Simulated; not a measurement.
# BSiH (singlet): from Hartree-Fock to the top rungs at distance Si1–B2 = 2.260 Å, 6-31G

An exercise on one series of results from a longer session: the logs are not shown, and one member is left open.

Computed with an electronic-structure code, Gaussian basis. Level: 6-31G, core rule «outside noble gas», up to 6 orbitals frozen.

Plan: UHF; CCSD(T) on RHF; CCSD(T) on UHF; BCCD(T) on RHF; CISD; CCSDT(Q) on RHF; CCSDT(Q) on UHF; CISDTQ; CCSDTQ on RHF; CCSDTQ on UHF; CASSCF and MRCISD+Q, 2 electrons in 2 orbitals; CASSCF and NEVPT2, 2 electrons in 2 orbitals; CASSCF and MRCISD+Q, 8 electrons in 9 orbitals; CASSCF and NEVPT2, 8 electrons in 9 orbitals; Full CI.

24 further runs of the same task are left out: 3 for a known fault of the program, 15 that didn't finish, 6 set aside as unsound or not needed.

## What is computed

The geometry derives from a PBE0/def2-TZVP stationary point (not a proven minimum). One bond is set to the value named and the two fragments are kept rigid.

3 atoms, charge 0, spin multiplicity 1.

Atoms are counted from 1 here; the program's logs count them from 0.

Bond lengths: Si1–H3 1.516 Å.

The first run:

in.yaml reads:

```yaml
crystal:
  periodic: [false, false, false]
  atoms:
    - {symbol: Si, position_ang: [0.000000, 0.000000, 0.248045]}
    - {symbol: B, position_ang: [0.000000, 0.000000, -2.011955]}
    - {symbol: H, position_ang: [0.000000, 0.000000, 1.763910]}
basis:
  gaussian: {orbitals: 6-31G}
magnetization: {spin_polarized: true, initial_magnetization: 0}
hamiltonian: {xc: hf}
output: {orbitals: {seedname: orbitals}}
```

The run is started by

```sh
> dft run in.yaml --threads 1 --pin off --events-out ev --progress --plain --max-ram 2393MiB
```

Steps of the session up to this table: UHF; CCSD(T) on RHF; CCSD(T) on UHF; BCCD(T) on RHF; CISD; CCSDT(Q) on RHF; CCSDT(Q) on UHF; CISDTQ; CCSDTQ on RHF; CCSDTQ on UHF; CASSCF and MRCISD+Q, 2 electrons in 2 orbitals; CASSCF and NEVPT2, 2 electrons in 2 orbitals; CASSCF and MRCISD+Q, 8 electrons in 9 orbitals; CASSCF and NEVPT2, 8 electrons in 9 orbitals; Full CI.

One of the session's tables, all rows but one given; the rest of the session is left out.

```
          method  from FCI (kcal/mol)
             RHF               +87.87
            RMP2               +31.13
            CISD                    ?
           RCCSD                +8.26
        RCCSD(T)                +3.42
         BCCD(T)                +3.63
          RCCSDT                +1.69
          CISDTQ                +1.89
       RCCSDT(Q)                +0.58
         RCCSDTQ                +0.12
  CASSCF valence               +18.69
  NEVPT2 valence                +5.49
  MRCISD valence                +0.49
MRCISD+Q valence                +0.07
             FCI                    0
```

Estimate the missing values for CISD.

The run gave: from FCI (kcal/mol): +14.71. In the column «from FCI (kcal/mol)» it lies between RCCSD (+8.26) and CASSCF valence (+18.69).

Not comparable, so not listed: CASSCF and MRCISD+Q, 2 electrons in 2 orbitals (they don't share determinant, frozen orbitals or solution with the rows shown, or repeat one).

Limits of these values: The report flags that the cluster equations may have other roots. Left out of the table: CASSCF pair, NEVPT2 pair (the active space lost an orbital or holds another state than full CI finds). Left out of the table: UHF, UMP2, UCCSD, UCCSD(T), UCCSDT, UCCSDT(Q), UCCSDTQ (another determinant or state than the rows shown). The program flags RCCSDT(Q), RCCSDTQ as in doubt, so those rows may rest on another solution; read them beside their warnings. Warnings in the runs' records: large orbital response, passed over end.

Time and hardware: 15 timed runs behind this (inputs of 3 atoms) needed 0.45 to 51 s of wall time each (median 2.1 s), on one thread of Arm Neoverse V1. For example: BCCD(T)/6-31G, 0.51 s; CCSD(T)/6-31G (2 runs), 0.99 to 4.4 s each; CCSDT(Q)/6-31G (2 runs), 1.1 to 7 s each; CCSDTQ/6-31G (2 runs), 9 to 51 s each. Each time covers all that its run computed. The hosts were shared with other jobs. The program was a development build.
